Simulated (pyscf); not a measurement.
## Routes from AsH₃ (SMILES [AsH3]) + GaH₃ (SMILES [GaH3])

Candidate steps break at most two bonds and form at most two. Each was searched with GFN2-xTB (tblite) first. Optimised with ωB97X-D3(BJ)/def2-SVP in PySCF. Energies: ωB97M-D3(BJ)/def2-TZVP, eV, from the separated reactants, singlet surface; ΔG‡ with ideal gas, 1 atm, RRHO with modes under 100 cm⁻¹ raised to 100, one conformer, R ln 2 for chiral ones without a mode under 150 cm⁻¹.

| products | type | ΔE‡ | ΔE | ΔG‡ 298 K | ΔG‡ 900 K | ν‡ (cm⁻¹) |
|---|---|---|---|---|---|---|
| H₂Ga–AsH₂ + H₂ | four-centre exchange | 0.91 | -0.39 | 1.31 | 2.08 | 1287i |
| AsH₃ + GaH₃ | four-centre exchange | 1.27 | 0.00 | 1.72 | 2.56 | 876i |

Row 1: On the reactant side the descent ends in a complex, 0.24 eV under the separated species and 0.98 eV under the saddle at ωB97X-D3(BJ)/def2-TZVP. Row 2: On the reactant side the descent ends in a complex, 0.20 eV under the separated species and 1.28 eV under the saddle at ωB97X-D3(BJ)/def2-TZVP. On the product side the descent ends in a complex, 0.20 eV under the separated species and 1.28 eV under the saddle at ωB97X-D3(BJ)/def2-TZVP. 

Plain bond fissions and candidates not yet searched are not listed, and one of them may be faster. Each barrier is that of the saddle found; lower ones may exist. Elements up to Kr have no core potential and no relativistic terms here.
